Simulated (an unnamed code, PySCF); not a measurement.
Dimer: HCl (SMILES Cl) (first 2 atoms) with H2S (SMILES S); geometry from B3LYP-D3(BJ)/def2-TZVP.
(charge 0, multiplicity 1):
```csv
atom,x (Å),y (Å),z (Å)
Cl,-0.2347,0.3158,-0.7019
H,-0.5117,0.4862,0.5567
S,-0.9040,0.6145,2.9085
H,0.3900,0.3799,3.1828
H,-1.2186,-0.6900,2.9716
```

Counterpoise-corrected where a basis set is named; no monomer relaxation.

Correlated levels freeze the cores. CBS(a, b) extrapolates the correlation energy as X⁻³ and adds the Hartree–Fock energy of set b.

Programs: the unnamed code with Gaussian orbitals; PySCF for the dispersion terms. Each number belongs to the level named beside it.

Q: What is the computed interaction energy (CAM-B3LYP/def2-TZVPPD)?

A: -13 kJ/mol
